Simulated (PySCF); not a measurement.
Gas-phase reaction: 2 CH₃SiF₃ + 3 C₂H₆ + C₂H₂ (acetylene) ⇌ 2 (CH₃)₃SiF + 4 CH₂F

Method: PySCF energies plus ideal-gas RRHO corrections (1 bar). † marks an energy on the PBE0/def2-TZVP geometry and frequencies. MP2 freezes the core. Open shells (unrestricted): CH₂F (multiplicity 2); the rest are closed-shell singlets. B3LYP is the form with VWN-RPA correlation. CH₂F: computed as isolated molecules; such fragments, hydroxides, amides, oligomers or adducts are transient or little studied in the gas. MP2 isn't extrapolated to the basis-set limit.

r2SCAN/def2-TZVP† gives ΔH°(298 K) = 1196 kJ.

Problem. What do PBE0/def2-SVP†, B3LYP/def2-TZVP†, MP2/def2-TZVPP† give?

Solution. PBE0/def2-SVP†: 1122 kJ; B3LYP/def2-TZVP†: 1244 kJ; MP2/def2-TZVPP†: 1353 kJ. For scale, ΔH°(298 K) is 1196 kJ at this level, 1270 kJ at ωB97M-V/def2-TZVP†, and runs from 1111 to 1432 kJ over the 18 levels computed.
